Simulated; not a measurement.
Spinel ZnGa2O4

The numbers are results of HSE06 (PAW), not measurements.

Numerical settings: plane-wave cutoff 500 eV, 4×4×4 k mesh, gaussian smearing 0.02 eV, scalar-relativistic PAW data made under PBE.

Cell: relaxed with r²SCAN: a = 8.328 Å, b = 8.328 Å, c = 8.328 Å, α = 90.00°, β = 90.00°, γ = 90.00°.

For spinel ZnGa2O4, the band gap is 4.41 eV (on the SCF k mesh).

Note: cell and atoms aren't relaxed at this level (largest force component 0.07 eV/Å, pressure 0.4 GPa).

Spin–orbit coupling is not included.

Static lattice: no zero-point or thermal effects.

It cost very roughly 4 core-minutes of CPU time.
